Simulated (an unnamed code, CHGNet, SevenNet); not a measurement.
## 2H MoTe₂: formation enthalpy by level of theory

No measured value is used here.

```csv
level (code),value (eV/atom)
CHGNet 0.3.0,-0.616
SevenNet-l3i5,-0.309
LDA (unnamed code),-0.291
PBE (unnamed code),___
PBEsol (unnamed code),-0.288
r²SCAN (unnamed code),-0.304
HSE06 (unnamed code),___
```

### Question
What belongs in the gaps?

### Answer

- PBE (unnamed code), value (eV/atom): -0.268
- HSE06 (unnamed code), value (eV/atom): -0.340

Density-functional levels without +SOC have no spin–orbit coupling, which shifts binding energies of heavy elements. CHGNet 0.3.0: the energies of CHGNet 0.3.0 can hold anion corrections fitted to measured formation enthalpies. LDA: LDA has no dispersion term either, though it tends to give short spacings of layers, chains or molecules. PBE, r²SCAN, HSE06: for a layered or molecular solid the relaxed cell lies over 5 % above the published volume, where the minimum can be shallow. PBE, PBEsol, r²SCAN, HSE06: the cell comes from a level without a dispersion term, which matters for the spacing of layers, chains or molecules. r²SCAN, HSE06: an element that serves as reference has a cell well above its measured volume. Each level is taken at its own relaxed cell. Cutoffs and k meshes differ between the levels. The unnamed code's density-functional and Hartree–Fock values are scalar-relativistic unless marked +SOC, with PAW data made under PBE.

Machine-learned potentials (CHGNet 0.3.0, SevenNet-l3i5) are trained on DFT data: a solid inside that data is no test of them.
